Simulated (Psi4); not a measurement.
# One shape, several levels: triplet C3H5Cl

Aim: a comparison of 4 runs (U-wB97M-V/def2-SVP, UB3LYP/def2-SVP, UM06-2X/def2-SVP, UM06-L/def2-SVP) of triplet C3H5Cl. 

The calculation is run with Psi4 1.11.

## 1. The molecule

C3H5Cl: 9 atoms, total charge 0, spin state triplet. SMILES of the parent species: `C=CCCl`. The coordinates come from a PBE0-D4/def2-TZVP relaxation. That shape belongs to the parent species and isn't relaxed for this state.

Bond lengths: C1–C2 1.325 Å, C2–C3 1.483 Å, C3–Cl4 1.795 Å, C1–H5 1.083 Å, C1–H6 1.085 Å, C2–H7 1.087 Å, C3–H8 1.089 Å, C3–H9 1.090 Å. Some angles: C1–C2–C3 123.4°, C2–C3–Cl4 111.0°, C1–C2–H7 120.5°, C3–C2–H7 116.1°, C2–C1–H5 121.5°, C2–C1–H6 121.4°, C2–C3–H8 111.7°, C2–C3–H9 111.8°, Cl4–C3–H8 107.1°, Cl4–C3–H9 105.6°.

## 2. A single-point energy at U-wB97M-V/def2-SVP (run 1)

The input, calc.py:

```python
import psi4

psi4.set_memory('2200 MB')
psi4.set_num_threads(1)
psi4.set_output_file('output.dat', False)

mol = psi4.geometry("""
0 3
C
C 1 1.324778
C 2 1.482932 1 123.41001
Cl 3 1.794919 2 110.99622 1 119.62299
H 1 1.083395 2 121.49536 3 178.76563
H 1 1.085459 5 117.0714 2 179.93069
H 2 1.086534 1 120.45211 5 -0.88651
H 3 1.089021 2 111.74377 7 179.86947
H 3 1.090472 8 109.33257 2 124.3481
symmetry c1
""")

psi4.set_options({
    'basis': 'def2-SVP',
    'reference': 'uks',
    'puream': True,
    'e_convergence': 1e-09,
    'd_convergence': 1e-08,
    'scf_type': 'pk',
    'dft_radial_points': 99,
    'dft_spherical_points': 590,
    'maxiter': 100,
})

result = psi4.energy('wb97m-v', molecule=mol)
print(f'total energy {result:.8f} hartree = {result * 27.211386:.5f} eV')
for k, v in sorted(psi4.core.scalar_variables().items()):
    print(f'{k:45s} {v:18.10f}')
```

The run is started by

```
python calc.py
```

output.dat:

```text
[...]
  Running in c1 symmetry.
[...]
  Nuclear repulsion =  144.034798455812563
[...]
  Multiplicity = 3
[...]
  Nalpha       = 21
  Nbeta        = 19
[...]
    Number of basis functions: 85
[...]
   @UKS iter   1:  -576.57608934865459    9.03669e-02   8.53197e-03 ADIIS/DIIS
[...]
   @UKS iter  17:  -577.00996521331922   -1.00044e-11   7.78233e-09 DIIS
[...]
   @S^2 Observed:                2.006073818E+00
[...]
    Orbital Energies [Eh]
    ---------------------
    Alpha Occupied:
       1A   -101.815885     2A    -10.412268     3A    -10.372936
       4A    -10.368228     5A     -9.617478     6A     -7.330403
       7A     -7.320102     8A     -7.319659     9A     -0.981305
      10A     -0.919410    11A     -0.790241    12A     -0.688520
      13A     -0.607152    14A     -0.567043    15A     -0.545667
      16A     -0.504609    17A     -0.472813    18A     -0.438009
      19A     -0.386691    20A     -0.382990    21A     -0.203362
    Alpha Virtual:
      22A      0.129606    23A      0.151492    24A      0.166728
      25A      0.175797    26A      0.207950    27A      0.221431
[...]
  @UKS Final Energy:  -577.00996521331922
   => Energetics <=
    Nuclear Repulsion Energy =            144.0347984558125631
    One-Electron Energy =               -1077.4134365729414640
    Two-Electron Energy =                 390.5813322509451950
    DFT Exchange-Correlation Energy =     -34.3731720573039681
    Empirical Dispersion Energy =           0.0000000000000000
    VV10 Nonlocal Energy =                  0.1605127101684246
    Total Energy =                       -577.0099652133192194
[...]
 Multipole Moments:
 ------------------------------------------------------------------------------------
     Multipole            Electronic (a.u.)      Nuclear  (a.u.)        Total (a.u.)
 ------------------------------------------------------------------------------------
 L = 1.  Multiply by 2.5417464519 to convert [e a0] to [Debye]
 Dipole X            :          4.0343822           -4.6199491           -0.5855669
 Dipole Y            :         -1.9356356            2.0384599            0.1028243
 Dipole Z            :          5.5442432           -5.9999131           -0.4556700
 Magnitude           :                                                    0.7490638
[...]
```

The script printed:

```text
total energy -577.00996521 hartree = -15701.24089 eV
CURRENT ENERGY                                   -577.0099652133
CURRENT REFERENCE ENERGY                         -577.0099652133
DD SOLVATION ENERGY                                 0.0000000000
DFT FUNCTIONAL TOTAL ENERGY                      -577.0099652133
DFT TOTAL ENERGY                                 -577.0099652133
DFT VV10 ENERGY                                     0.1605127102
DFT XC ENERGY                                     -34.3731720573
GRID ELECTRONS ALPHA                               21.0000002234
GRID ELECTRONS BETA                                18.9999999340
GRID ELECTRONS TOTAL                               40.0000001574
NUCLEAR REPULSION ENERGY                          144.0347984558
ONE-ELECTRON ENERGY                             -1077.4134365729
PCM POLARIZATION ENERGY                             0.0000000000
PE ENERGY                                           0.0000000000
SCF ITERATION ENERGY                             -577.0099652133
SCF ITERATIONS                                     17.0000000000
SCF TOTAL ENERGY                                 -577.0099652133
TWO-ELECTRON ENERGY                               390.5813322509
XC GRID RADIAL POINTS                              99.0000000000
XC GRID SPHERICAL POINTS                          590.0000000000
XC GRID TOTAL POINTS                           493394.0000000000
```

Wall time 2.8 min (1 thread of AMD EPYC 9R45 (Zen 5), shared host); peak memory 1.3 GiB.

## 3. Energy and gradient at UB3LYP/def2-SVP (run 2)

The input, c3h5cl.xyz:

```xyz
9
C3H5Cl
C     -0.295350     1.315190    -0.447700
C      0.370210     0.171280    -0.388240
C      0.080190    -0.891510     0.604460
Cl    -0.392790    -2.419870    -0.209260
H     -0.044240     2.079040    -1.173800
H     -1.115830     1.528620     0.230150
H      1.180420    -0.031190    -1.083310
H     -0.740340    -0.613990     1.264520
H      0.957740    -1.137570     1.203200
```

The input, job.py:

```python
import psi4

psi4.set_memory('2200 MB')
psi4.set_num_threads(1)
psi4.core.set_output_file('psi4.out', False)

with open('c3h5cl.xyz') as f:
    atoms = ''.join(f.readlines()[2:])
geom = psi4.geometry('0 3\n' + atoms + 'symmetry c1\nno_reorient\nno_com')

psi4.set_options({
    'basis': 'def2-SVP',
    'reference': 'uks',
    'puream': True,
    'e_convergence': 1e-09,
    'd_convergence': 1e-08,
    'scf_type': 'pk',
    'dft_radial_points': 99,
    'dft_spherical_points': 590,
    'maxiter': 100,
})

e_tot, wfn = psi4.gradient('b3lyp', molecule=geom, return_wfn=True)
psi4.oeprop(wfn, 'DIPOLE', 'MAYER_INDICES', 'MULLIKEN_CHARGES', title='B3LYP')
print('gradient / Eh bohr^-1')
print(e_tot.np.round(6))
print(f'energy = {wfn.energy():.10f} Eh')
```

The run is started by

```
python job.py
```

psi4.out:

```text
[...]
  Running in c1 symmetry.
[...]
  Nuclear repulsion =  144.034804861349699
[...]
  Multiplicity = 3
[...]
  Nalpha       = 21
  Nbeta        = 19
[...]
    Number of basis functions: 85
[...]
   @UKS iter   1:  -576.39656736722520    4.54491e-01   1.17085e-02 DIIS/ADIIS
[...]
   @UKS iter  15:  -577.12168711487720   -3.63798e-12   9.73855e-09 DIIS
[...]
   @S^2 Observed:                2.006545011E+00
[...]
  @UKS Final Energy:  -577.12168711487720
   => Energetics <=
    Nuclear Repulsion Energy =            144.0348048613496985
    One-Electron Energy =               -1077.6498215541885202
    Two-Electron Energy =                 393.9553699024530147
    DFT Exchange-Correlation Energy =     -37.4620403244914186
    Empirical Dispersion Energy =           0.0000000000000000
    VV10 Nonlocal Energy =                  0.0000000000000000
    Total Energy =                       -577.1216871148772043
[...]
  -Total Gradient:
     Atom            X                  Y                   Z
    ------   -----------------  -----------------  -----------------
       1        0.101104692681    -0.171546876723     0.011467305802
       2       -0.098723259377     0.177829038332    -0.022202624168
       3       -0.010268373472    -0.026701291700     0.007393333314
       4        0.007777629133     0.023426522284     0.010248779143
       5        0.000625733352    -0.005524617897     0.002780698900
       6        0.004629203824    -0.003194540803    -0.001772950248
       7       -0.003989601977     0.003054825670     0.002734901438
       8        0.004358089072    -0.001990573328    -0.005250501470
       9       -0.005511317602     0.004644987663    -0.005399656568
[...]
 Multipole Moments:
 ------------------------------------------------------------------------------------
     Multipole            Electronic (a.u.)      Nuclear  (a.u.)        Total (a.u.)
 ------------------------------------------------------------------------------------
 L = 1.  Multiply by 2.5417464519 to convert [e a0] to [Debye]
 Dipole X            :         10.6164767          -10.4112193            0.2052574
 Dipole Y            :         68.1839283          -67.5447077            0.6392206
 Dipole Z            :          8.7823362           -8.5142366            0.2680996
 Magnitude           :                                                    0.7229184
[...]
  Mulliken Charges: (a.u.)
   Center  Symbol    Alpha    Beta     Spin     Total
       1     C     3.55526  2.46337  1.09188 -0.01863
       2     C     3.51304  2.54878  0.96426 -0.06183
       3     C     2.92795  2.99207 -0.06412  0.07998
       4    CL     8.64760  8.53065  0.11696 -0.17825
       5     H     0.45726  0.50898 -0.05172  0.03376
       6     H     0.46246  0.51173 -0.04927  0.02582
       7     H     0.46889  0.51320 -0.04431  0.01791
       8     H     0.48029  0.47881  0.00148  0.04090
       9     H     0.48725  0.45241  0.03484  0.06035
   Total alpha = 21.00000, Total beta = 19.00000, Total charge = -0.00000
[...]
```

Standard output:

```text
gradient / Eh bohr^-1
[[ 0.101105 -0.171547  0.011467]
 [-0.098723  0.177829 -0.022203]
 [-0.010268 -0.026701  0.007393]
 [ 0.007778  0.023427  0.010249]
 [ 0.000626 -0.005525  0.002781]
 [ 0.004629 -0.003195 -0.001773]
 [-0.00399   0.003055  0.002735]
 [ 0.004358 -0.001991 -0.005251]
 [-0.005511  0.004645 -0.0054  ]]
energy = -577.1216871149 Eh
```

Wall time 24 s (1 thread of AMD EPYC 9R45 (Zen 5), shared host); peak memory 1.4 GiB.

Run 3 isn't shown in full; the table further down has it.

## 4. Energy and gradient at UM06-L/def2-SVP (run 4)

The input, job.py:

```python
import psi4

psi4.set_memory(2200000000)
psi4.set_num_threads(1)
psi4.core.set_output_file('c3h5cl.out', False)

mol = psi4.geometry("""
0 3
C     -0.55813061     2.48534890    -0.84603039
C      0.69959551     0.32367229    -0.73366727
C      0.15153714    -1.68470974     1.14226385
Cl    -0.74226552    -4.57289156    -0.39544409
H     -0.08360148     3.92881620    -2.21816053
H     -2.10861310     2.88867315     0.43492047
H      2.23067051    -0.05894056    -2.04715921
H     -1.39903984    -1.16027294     2.38959648
H      1.80986630    -2.14969575     2.27371847
units au
symmetry c1
""")

psi4.set_options({
    'basis': 'def2-SVP',
    'reference': 'uks',
    'puream': True,
    'e_convergence': 1e-09,
    'd_convergence': 1e-08,
    'scf_type': 'pk',
    'dft_radial_points': 99,
    'dft_spherical_points': 590,
    'maxiter': 100,
})

energy_value, wavefunction = psi4.gradient("m06-l", molecule=mol, return_wfn=True)
psi4.oeprop(wavefunction, "QUADRUPOLE", "WIBERG_LOWDIN_INDICES", "MULLIKEN_CHARGES")
print('gradient / Eh bohr^-1')
print(energy_value.np.round(6))
print(f'energy = {wavefunction.energy():.10f} Eh')
```

The run is started by

```
python job.py
```

c3h5cl.out:

```text
[...]
  Running in c1 symmetry.
[...]
  Nuclear repulsion =  144.034804920934647
[...]
  Multiplicity = 3
[...]
  Nalpha       = 21
  Nbeta        = 19
[...]
    Number of basis functions: 85
[...]
   @UKS iter   1:  -576.31842228181654    4.93179e-01   1.19572e-02 ADIIS/DIIS
[...]
   @UKS iter  16:  -577.09316441819044   -9.09495e-13   5.35882e-09 DIIS
[...]
   @S^2 Observed:                2.011794819E+00
[...]
  @UKS Final Energy:  -577.09316441819044
   => Energetics <=
    Nuclear Repulsion Energy =            144.0348049209346470
    One-Electron Energy =               -1077.6340287102048023
    Two-Electron Energy =                 402.9480449095913173
    DFT Exchange-Correlation Energy =     -46.4419855385115881
    Empirical Dispersion Energy =           0.0000000000000000
    VV10 Nonlocal Energy =                  0.0000000000000000
    Total Energy =                       -577.0931644181904403
[...]
  -Total Gradient:
     Atom            X                  Y                   Z
    ------   -----------------  -----------------  -----------------
       1        0.096672330717    -0.164909547103     0.011500919308
       2       -0.092805196071     0.174944794619    -0.026204716889
       3       -0.011436936871    -0.027589029326     0.012769537964
       4        0.006748799802     0.020003414949     0.008461978472
       5        0.001353486257    -0.005195990609     0.002232785649
       6        0.004215967996    -0.003366067081    -0.001390509023
       7       -0.004203357357     0.003284926737     0.002676311486
       8        0.003430864269    -0.001746032436    -0.004904291183
       9       -0.003973381521     0.004591619559    -0.005128558657
[...]
 Multipole Moments:
 ------------------------------------------------------------------------------------
     Multipole            Electronic (a.u.)      Nuclear  (a.u.)        Total (a.u.)
 ------------------------------------------------------------------------------------
 L = 1.  Multiply by 2.5417464519 to convert [e a0] to [Debye]
 Dipole X            :         -0.9357462            1.1598562            0.2241100
 Dipole Y            :         -6.9395109            7.6797477            0.7402368
 Dipole Z            :         -0.8089180            1.0837024            0.2747844
 Magnitude           :                                                    0.8207815
 L = 2.  Multiply by 1.3450342976 to convert [e a0^2] to [Debye ang]
 Quadrupole XX       :        -49.3626365           26.2955831          -23.0670534
 Quadrupole XY       :        -23.3121371           23.0307576           -0.2813795
[...]
  Mulliken Charges: (a.u.)
   Center  Symbol    Alpha    Beta     Spin     Total
       1     C     3.60542  2.51869  1.08673 -0.12411
       2     C     3.54338  2.55636  0.98702 -0.09975
       3     C     2.95135  3.00630 -0.05495  0.04235
       4    CL     8.67209  8.55739  0.11470 -0.22947
       5     H     0.42947  0.48621 -0.05674  0.08431
       6     H     0.43621  0.48918 -0.05297  0.07461
       7     H     0.43776  0.49275 -0.05499  0.06950
       8     H     0.45958  0.45838  0.00120  0.08204
       9     H     0.46474  0.43474  0.03000  0.10051
   Total alpha = 21.00000, Total beta = 19.00000, Total charge = -0.00000
[...]
```

Standard output:

```text
gradient / Eh bohr^-1
[[ 0.096672 -0.16491   0.011501]
 [-0.092805  0.174945 -0.026205]
 [-0.011437 -0.027589  0.01277 ]
 [ 0.006749  0.020003  0.008462]
 [ 0.001353 -0.005196  0.002233]
 [ 0.004216 -0.003366 -0.001391]
 [-0.004203  0.003285  0.002676]
 [ 0.003431 -0.001746 -0.004904]
 [-0.003973  0.004592 -0.005129]]
energy = -577.0931644182 Eh
```

Wall time 56 s (1 thread of AMD EPYC 9R45 (Zen 5), shared host); peak memory 1.2 GiB.

## 5. Overview of the runs

| run | level | task | energy (Eh) | dipole moment (D) | HOMO energy (eV) | ⟨S²⟩ | wall time |
| --- | --- | --- | --- | --- | --- | --- | --- |
| 1 | U-wB97M-V/def2-SVP | energy | -577.009965 | 1.90 | -5.53 | 2.006 | 2.8 min |
| 2 | UB3LYP/def2-SVP | gradient | -577.121687 | 1.84 | -3.22 | 2.007 | 24 s |
| 3 | UM06-2X/def2-SVP | energy | -577.023216 | 2.04 | -4.50 | 2.009 | 49 s |
| 4 | UM06-L/def2-SVP | gradient | -577.093164 | 2.09 | -2.58 | 2.012 | 56 s |

## 6. What came out

| quantity | value |
| --- | --- |
| run 4: total energy | -577.09316 Eh |
| run 4: dipole moment | 2.09 D |
| run 4: HOMO energy (highest over α and β) | -2.58 eV |
| run 4: ⟨S²⟩ | 2.012 |
| run 4: largest force on an atom | 10.272 eV/Å |

**Reading.** The dipole moment (its size) runs from 1.84 D (UB3LYP/def2-SVP) to 2.09 D (UM06-L/def2-SVP). Totals of different functionals can't be ranked against each other. All runs together took 4.9 min, the longest 2.8 min.
